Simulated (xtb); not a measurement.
# [C3F3]+ (SMILES Fc1c(F)[c+]1F) at 3 levels

Aim: a comparison of 3 runs (GFN-FF, GFN1-xTB, GFN2-xTB) of [C3F3]+. 

The results are computed with xtb 6.7.1.

5 further runs of the same task are left out: 2 that didn't finish, 3 set aside as unsound or not needed.

## (1) The structure to begin with

[C3F3]+: 6 atoms, total charge +1, spin state singlet. SMILES: `Fc1c(F)[c+]1F`. The shape is that of a GFN2-xTB optimisation.

Bond lengths: F1–C2 1.257 Å, C2–C3 1.397 Å, C3–F4 1.257 Å, C2–C5 1.397 Å, C3–C5 1.397 Å, C5–F6 1.257 Å. Angles: F1–C2–C3 150.0°, F1–C2–C5 150.0°, C3–C2–C5 60.0°, C2–C3–F4 150.0°, C2–C3–C5 60.0°, F4–C3–C5 150.0°, C2–C5–C3 60.0°, C2–C5–F6 150.0°, C3–C5–F6 150.0°.

## (2) Energy and gradient at GFN-FF (run 1)

struc.tmol reads:

```
$coord
     -1.299451272338     -2.604363853175      2.594858530769  f
     -0.507580437074     -1.018732456525      1.014178216564  c
      0.184040427277     -0.403286452256     -1.458471725725  c
      0.467820599412     -1.031582594172     -3.731169746767  f
      0.325240763309      1.421206326547      0.444917118782  c
      0.829929919413      3.636759029581      1.135706503639  f
$end
```

The run is started by

```console
$ xtb struc.tmol --gfnff --grad -c 1 -u 0 > xtb.out 2> xtb.err
```

The program printed:

```text
* xtb version 6.7.1
[...]
         ::                     SUMMARY                     ::
         :::::::::::::::::::::::::::::::::::::::::::::::::::::
         :: total energy               0.427497243397 Eh    ::
         :: gradient norm              0.190737619035 Eh/a0 ::
         ::.................................................::
         :: bond energy               -1.209690915130 Eh    ::
         :: angle energy               0.097844544089 Eh    ::
         :: torsion energy             0.000000110499 Eh    ::
         :: repulsion energy           0.049323889567 Eh    ::
         :: electrostat energy         1.491548374046 Eh    ::
         :: dispersion energy         -0.001741967348 Eh    ::
         :: HB energy                  0.000000000000 Eh    ::
         :: XB energy                  0.000000000000 Eh    ::
         :: bonded atm energy          0.000213207674 Eh    ::
         :: external energy            0.000000000000 Eh    ::
         :: add. restraining           0.000000000000 Eh    ::
         :: total charge               1.000000000000 e     ::
[...]
molecular dipole:
                 x           y           z       tot (Debye)
 q only:        0.000      -0.000       0.000       0.000
           -------------------------------------------------
          | TOTAL ENERGY                0.427497243397 Eh   |
          | GRADIENT NORM               0.190737619035 Eh/α |
           -------------------------------------------------
########################################################################
[WARNING] Runtime exception occurred
-1- gfnff_setup: Could not read topology file.
########################################################################
[...]
```

Standard error:

```text
normal termination of xtb
```

Run time: 0.013 s. Hardware: 1 thread of Arm Neoverse V2, shared host.

## (3) Energy and forces at GFN1-xTB (run 2)

input.xyz reads:

```xyz
6

F     -0.687640    -1.378170     1.373140
C     -0.268600    -0.539090     0.536680
C      0.097390    -0.213410    -0.771790
F      0.247560    -0.545890    -1.974450
C      0.172110     0.752070     0.235440
F      0.439180     1.924490     0.600990
```

The run is started by

```console
$ xtb input.xyz -c 1 -u 0 --json --gfn1 --grad --parallel 1 | tee xtb.out
```

The program printed:

```text
* xtb version 6.7.1
[...]
          :  # basis functions                  24          :
[...]
          :  # electrons                        32          :
[...]
          :  Hamiltonian                  GFN1-xTB          :
[...]
          :  net charge                          1          :
          :  unpaired electrons                  0          :
[...]
   *** convergence criteria satisfied after 8 iterations ***
[...]
         ::                     SUMMARY                     ::
         :::::::::::::::::::::::::::::::::::::::::::::::::::::
         :: total energy             -21.081918388030 Eh    ::
         :: gradient norm              0.034307235319 Eh/a0 ::
         :: HOMO-LUMO gap              5.644674384697 eV    ::
         ::.................................................::
         :: SCC energy               -21.226471628627 Eh    ::
         :: -> electrostatic           0.211149491441 Eh    ::
         :: repulsion energy           0.145918003640 Eh    ::
         :: dispersion energy         -0.001364763044 Eh    ::
         :: halogen bond corr.         0.000000000000 Eh    ::
         :: add. restraining           0.000000000000 Eh    ::
         :: total charge               1.000000000000 e     ::
         :::::::::::::::::::::::::::::::::::::::::::::::::::::
[...]
        16        2.0000           -0.7954017             -21.6440 (HOMO)
        17                         -0.5879637             -15.9993 (LUMO)
[...]
          | TOTAL ENERGY              -21.081918388030 Eh   |
          | GRADIENT NORM               0.034307235319 Eh/α |
          | HOMO-LUMO GAP               5.644674384697 eV   |
           -------------------------------------------------
[...]
```

Standard error:

```text
normal termination of xtb
```

Wall time 0.017 s (1 thread of Arm Neoverse V2, shared host).

## (4) Energy and forces at GFN2-xTB (run 3)

detailed.inp reads:

```
$chrg 1
$spin 0
$end
```

mol.xyz reads:

```xyz
6

F     -0.68764    -1.37817     1.37314
C     -0.26860    -0.53909     0.53668
C      0.09739    -0.21341    -0.77179
F      0.24756    -0.54589    -1.97445
C      0.17211     0.75207     0.23544
F      0.43918     1.92449     0.60099
```

The run is started by

```console
$ xtb --json --grad -I detailed.inp --gfn 2 --parallel 1 -- mol.xyz | tee xtb.out
```

The program printed:

```text
* xtb version 6.7.1
[...]
          :  # basis functions                  24          :
[...]
          :  # electrons                        32          :
[...]
          :  Hamiltonian                  GFN2-xTB          :
[...]
          :  net charge                          1          :
          :  unpaired electrons                  0          :
[...]
   *** convergence criteria satisfied after 9 iterations ***
[...]
         ::                     SUMMARY                     ::
         :::::::::::::::::::::::::::::::::::::::::::::::::::::
         :: total energy             -19.945884032518 Eh    ::
         :: gradient norm              0.000189037735 Eh/a0 ::
         :: HOMO-LUMO gap              5.134833570188 eV    ::
         ::.................................................::
         :: SCC energy               -20.107006768771 Eh    ::
         :: -> isotropic ES            0.174329332851 Eh    ::
         :: -> anisotropic ES          0.003567795606 Eh    ::
         :: -> anisotropic XC         -0.009239490015 Eh    ::
         :: -> dispersion             -0.002342568195 Eh    ::
         :: repulsion energy           0.161122736253 Eh    ::
         :: add. restraining           0.000000000000 Eh    ::
         :: total charge               1.000000000000 e     ::
         :::::::::::::::::::::::::::::::::::::::::::::::::::::
[...]
        16        2.0000           -0.7666087             -20.8605 (HOMO)
        17                         -0.5779071             -15.7257 (LUMO)
[...]
          | TOTAL ENERGY              -19.945884032518 Eh   |
          | GRADIENT NORM               0.000189037735 Eh/α |
          | HOMO-LUMO GAP               5.134833570188 eV   |
           -------------------------------------------------
[...]
```

Standard error:

```text
normal termination of xtb
```

Run time: 0.017 s. Hardware: 1 thread of Arm Neoverse V2, shared host.

## (5) Overview of the runs

```
run     level  energy (Eh)  dispersion energy (kJ/mol)  largest force (eV/Å)  wall time
  1    GFN-FF     0.427497                       -4.57                 4.520    0.013 s
  2  GFN1-xTB   -21.081918                       -3.58                 1.013    0.017 s
  3  GFN2-xTB   -19.945884                       -6.15                 0.007    0.017 s
```

## (6) Outcome

| quantity | value |
| --- | --- |
| run 3: total energy | -19.94588 Eh |
| run 3: HOMO energy | -20.86 eV |
| run 3: LUMO energy | -15.73 eV |
| run 3: HOMO–LUMO gap | 5.13 eV |
| run 3: dispersion energy | -6.15 kJ/mol |
| run 3: largest force on an atom | 0.007 eV/Å |
| run 3: mean polarisability (D4 model) | 33.8 bohr³ |

**Reading.** Force-field and semi-empirical energies have zeros of their own, so their totals don't compare. All runs together took 0.047 s, the longest 0.017 s.
